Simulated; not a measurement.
# [S3]−: UB3LYP/STO-3G

What is the vertical doublet–quartet gap of [S3]− at UB3LYP/STO-3G? 

The calculation is run with an electronic-structure code.

25 further runs of the same task are left out: 24 that didn't finish, 1 set aside as unsound or not needed.

## (1) The structure to begin with

[S3]−: 3 atoms, total charge -1, spin state doublet. Geometry: relaxed at GFN2-xTB.

Bond lengths: S1–S2 1.985 Å, S2–S3 1.983 Å. Angles: S1–S2–S3 115.4°.

## (2) The energy at UB3LYP/STO-3G

The input, input.yaml:

```yaml
crystal:
  periodic: [false, false, false]
  atoms:
    - {symbol: S, position_ang: [-1.117260, 0.295410, 1.265730]}
    - {symbol: S, position_ang: [0.397110, 0.584890, 0.015760]}
    - {symbol: S, position_ang: [0.720140, -0.880310, -1.281490]}
basis:
  gaussian: {orbitals: STO-3G}
magnetization: {spin_polarized: true, initial_magnetization: 1}
hamiltonian: {xc: {name: B3LYP}}
accuracy: high
total_charge: -1
```

On the command line:

```
$ dft run input.yaml --threads 1 --pin off --max-ram 2610MiB --events-out events.jsonl --progress --plain --runs-dir runs
```

The log of the run:

```text
Warning: RAYON_NUM_THREADS=1 ignored (pool sized by the plan → 1); use --threads N
Functional definition: B3LYP
  name "B3LYP"
  parameter a0 = 0.2
  parameter ax = 0.72
  parameter ac = 0.81
  exchange = (1 - a0 - ax)*slater_x + ax*b88_x + a0*exact_x
  correlation = (1 - ac)*vwn_rpa_c + ac*lyp_c
482 factors; integrals over basis functions are off by at most 8.6e-9 eV
mean field evaluation 1: about -32137.9158 eV, gradient 2.0e1 eV
mean field evaluation 2: about -32136.8583 eV, gradient 2.1e1 eV
mean field evaluation 4: about -32141.4090 eV, gradient 5.6e-1 eV
mean field evaluation 8: about -32141.4212 eV, gradient 3.1e-3 eV
mean field evaluation 16: about -32141.4212 eV, gradient 1.4e-8 eV
mean field -32141.42118060 eV, -1181.1754421493 hartree, gradient 1.1e-8 eV, S^2 0.750123; 1 other end points of the search recorded, 0 dependent functions left out
reference -32141.42120688 eV, -1181.1754431152 hartree; 25, 24 occupied and 2, 3 virtual orbitals, 482 factors
Total energy: -32141.42120688 eV, -1181.1754431152 hartree
```

Run time: 2.3 s. Hardware: 1 thread of Arm Neoverse V1, shared host; peak memory 0.15 GiB.

## (3) The quartet

The input, job.yaml:

```yaml
crystal:
  periodic: [false, false, false]
  atoms:
    - {symbol: S, position_ang: [-1.117260, 0.295410, 1.265730]}
    - {symbol: S, position_ang: [0.397110, 0.584890, 0.015760]}
    - {symbol: S, position_ang: [0.720140, -0.880310, -1.281490]}
basis:
  gaussian:
    orbitals: STO-3G
total_charge: -1
magnetization:
  spin_polarized: true
  initial_magnetization: 3
hamiltonian:
  xc: {name: B3LYP}
accuracy: high
```

On the command line:

```
$ dft run job.yaml --threads 1 --pin off --max-ram 2610MiB --events-out events.jsonl --progress --plain --runs-dir runs
```

The log of the run:

```text
Warning: RAYON_NUM_THREADS=1 ignored (pool sized by the plan → 1); use --threads N
[... 7 set-up lines as earlier in the session ...]
482 factors; integrals over basis functions are off by at most 8.6e-9 eV
mean field evaluation 1: about -32134.5666 eV, gradient 1.2e1 eV
mean field evaluation 2: about -32133.9689 eV, gradient 1.5e1 eV
mean field evaluation 4: about -32136.1076 eV, gradient 2.6e0 eV
mean field evaluation 8: about -32136.2070 eV, gradient 5.3e-2 eV
mean field evaluation 16: about -32136.3049 eV, gradient 1.6e-2 eV
mean field evaluation 32: about -32136.3369 eV, gradient 7.5e-7 eV
mean field evaluation 64: about -32136.2940 eV, gradient 2.9e-4 eV
mean field evaluation 96: about -32136.2203 eV, gradient 8.4e-2 eV
mean field evaluation 128: about -32136.2980 eV, gradient 3.7e-1 eV
mean field evaluation 160: about -32136.2694 eV, gradient 6.5e-1 eV
mean field -32136.33689413 eV, -1180.9885980677 hartree, gradient 1.8e-8 eV, S^2 3.752830; 14 other end points of the search recorded, 0 dependent functions left out
reference -32136.33692047 eV, -1180.9885990359 hartree; 26, 23 occupied and 1, 4 virtual orbitals, 482 factors
Total energy: -32136.33692047 eV, -1180.9885990359 hartree
```

Run time: 24 s. Hardware: 1 thread of Arm Neoverse V1, shared host; peak memory 0.15 GiB.

## (4) Results

At UB3LYP/STO-3G:

| quantity | value |
| --- | --- |
| doublet: total energy | -1181.17544 Eh |
| doublet: ⟨S²⟩ | 0.750 |
| quartet: total energy | -1180.98860 Eh |
| quartet: ⟨S²⟩ | 3.753 |
| vertical energy of the quartet above the doublet | 5.084 eV |

**Reading.** At this shape the quartet lies 5.08 eV (117 kcal/mol) above the doublet. For an anion a state so high probably lies above electron detachment. In a minimal basis such a difference can be off by several eV, whatever the method.
